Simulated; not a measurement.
Basis-set extrapolation for C6H8, SMILES `CC=C=C=CC` (PBE0-D4/def2-TZVP geometry, frozen core, the Gaussian-basis code of the program). Multiplicity 1, RHF reference.

|  | def2-TZVPP | def2-QZVPP |
| --- | --- | --- |
| HF | -231.857468 | -231.867531 |
| MP2 correlation | -0.969344 | -1.030415 |
| CCSD(T) correlation | -1.064349 | not run |

Energies in hartree. Use E(X) = E(∞) + A·exp(−7.88·√X) for Hartree–Fock and E(X) = E(∞) + B·X^(−2.97) for correlation, with X = 3 and 4, and add CCSD(T) minus MP2 of the smaller set to the MP2 limit.

**Question.** What is the CCSD(T) energy at the basis-set limit?

**Answer.** HF limit: -231.867531 + (-0.010063) × 0.13774 = -231.86892. MP2 limit: -1.030415 + (-0.061071) × 0.74074 = -1.07565. Higher-order term: -1.064349 − (-0.969344) = -0.09501. Total: -233.03958 hartree, 309.2 kJ/mol below CCSD(T)/def2-TZVPP.

Wall times of runs on this molecule (14 atoms): PBE0-D4/def2-TZVPP single point, 11 s; PBE0-D4/def2-TZVP relaxation, 17 s. They ran on one NVIDIA H100 GPU, with 2 threads of AMD EPYC 7R13. The hosts and some GPUs were shared with other jobs. The program was a development build.
